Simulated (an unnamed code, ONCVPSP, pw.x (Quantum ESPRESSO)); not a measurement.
**Equation-of-state test of one ONCV potential (radium)**

* Element: radium
* Generator: ONCVPSP 4.0.1.1 (patched build)
* Type: optimised norm-conserving Vanderbilt (ONCV)
* Functional: PBE
* Relativity: scalar-relativistic
* Frozen core: [Xe] 4f14 5d10
* Valence charge: 10
* Reference configuration: 6s2 6p6 7s2
* Partial waves: 6s+7s: rc 2.45 bohr, ncon 4, nbas 8, qcut 5.6 1/bohr, 3 projectors, debl 3.2 Ha; 6p: rc 3.20 bohr, ncon 4, nbas 8, qcut 4.2 1/bohr, 2 projectors, debl 4 Ha; d scattering state at 0.08 Ha: rc 2.60 bohr, ncon 3, nbas 6, qcut 3.1 1/bohr, 2 projectors, debl 1.7 Ha
* Local potential: polynomial inside 2.35 bohr (lpopt 5, dvloc0 6 Ha)
* Core correction: Teter function fitted to the true core (icmod 2), fcfact 0.35

In the d channel the program set the typed energies aside and used 0.050, 1.750 Ha.

Atomic tests: cutoffs needed: 10 Ha and 12 Ha (the cutoffs (Ha) at which the residual kinetic energy of the hardest occupied pseudo-wave falls to 1 and 0.1 mHa per electron); ghost test: no bound ghost flagged; GHOST(+) flagged for s at 83.6 eV, p at 369.9 eV; largest excitation error: -20 meV (all-electron minus pseudo) for 6s1 6p6 7s2, out of 4 test configurations.

Crystal test: fcc Ra in pw.x 7.5, no spin, 9³ k-points, Fermi–Dirac smearing 0.01 Ry, cutoffs 50/200 Ry. The reference is all-electron LAPW (unnamed code) with the same functional, mesh and smearing; V0 and B0 come from Birch–Murnaghan fits to the pressures at five volumes. Errors are pseudo minus all-electron; Δ is the rms difference of the E(V) curves that follow from these fits, minima aligned, over ±6 % about the mean V0. Mesh and smearing are coarse, so the numbers serve the comparison and aren't converged zero-temperature values; the lattice is a test structure that the element need not adopt.

```tsv
V (Å³/atom)	P all-electron (GPa)	P pseudo (GPa)
64.820	0.85	0.96
66.526	0.60	0.70
68.232	0.38	0.47
69.938	0.19	0.26
71.644	0.01	0.07
```

The all-electron pressure does not pass through zero within these volumes, so pressures are compared.

Pseudopotential: mean pressure error (GPa): +0.09.

**Question.** At the middle volume, how do free energy and pressure move when the wave cutoff is lowered (ecutrho kept at four times it)?

**Answer.**

| cutoff (Ry) | shift of F (meV/atom) | shift of P (GPa) |
| --- | --- | --- |
| 22 | +22.5 | -0.39 |
| 30 | +1.3 | -0.01 |
| 40 | +0.1 | -0.00 |

Input at the middle volume:

```
&control
  calculation='scf', prefix='x', pseudo_dir='./', outdir='./tmp', tstress=.true., disk_io='low'
/
&system
  ibrav=0, nat=1, ntyp=1, ecutwfc=50, ecutrho=200, nbnd=12,
  occupations='smearing', smearing='fd', degauss=0.01
/
&electrons
  conv_thr=1e-09, mixing_beta=0.4, electron_maxstep=70
/
ATOMIC_SPECIES
Ra 1.0 Ra.UPF
CELL_PARAMETERS angstrom
  0.00000000 3.24329188 3.24329188
  3.24329188 0.00000000 3.24329188
  3.24329188 3.24329188 0.00000000
ATOMIC_POSITIONS crystal
Ra 0.0000 0.0000 0.0000
K_POINTS automatic
9 9 9 0 0 0
```

```bash
pw.x < Ra.scf.in > Ra.scf.out
```

Lines of the output:

```
Message from routine setup:
     using ibrav=0 with symmetry is DISCOURAGED, use correct ibrav instead
     lattice parameter (alat)  =       8.6676  a.u.
     unit-cell volume          =     460.4524 (a.u.)^3
     number of electrons       =        10.00
     number of Kohn-Sham states=           12
     kinetic-energy cutoff     =      50.0000  Ry
     charge density cutoff     =     200.0000  Ry
     scf convergence threshold =      1.0E-09
     Exchange-correlation= PBE
     number of k points=    35  Fermi-Dirac smearing, width (Ry)=  0.0100
     iteration #  1     ecut=    50.00 Ry     beta= 0.40
     c_bands:  1 eigenvalues not converged
     total energy              =     -61.26581089 Ry
     estimated scf accuracy    <       0.00122142 Ry
     iteration #  2     ecut=    50.00 Ry     beta= 0.40
     total energy              =     -61.26587548 Ry
     estimated scf accuracy    <       0.00024075 Ry
     iteration #  3     ecut=    50.00 Ry     beta= 0.40
     total energy              =     -61.26592349 Ry
     estimated scf accuracy    <       0.00001810 Ry
     iteration #  4     ecut=    50.00 Ry     beta= 0.40
     total energy              =     -61.26592520 Ry
     estimated scf accuracy    <       0.00000049 Ry
     iteration #  5     ecut=    50.00 Ry     beta= 0.40
     total energy              =     -61.26592532 Ry
     estimated scf accuracy    <       0.00000002 Ry
     iteration #  6     ecut=    50.00 Ry     beta= 0.40
     total energy              =     -61.26592532 Ry
     estimated scf accuracy    <          8.7E-09 Ry
     iteration #  7     ecut=    50.00 Ry     beta= 0.40
     the Fermi energy is     6.1745 ev
!    total energy              =     -61.26592532 Ry
     estimated scf accuracy    <          9.2E-11 Ry
     smearing contrib. (-TS)   =      -0.00589463 Ry
     The total energy is F=E-TS. E is the sum of the following terms:
     one-electron contribution =     -10.57990255 Ry
     hartree contribution      =       7.60228117 Ry
     xc contribution           =     -20.87898377 Ry
     ewald contribution        =     -37.40342555 Ry
     convergence has been achieved in   7 iterations
          total   stress  (Ry/bohr**3)                   (kbar)     P=        4.71
```

The run at the middle volume (35 k-points, 7 iterations) took about 16 s on one core of a shared host (Neoverse-V1, 64 threads, 503 GiB, load 45).
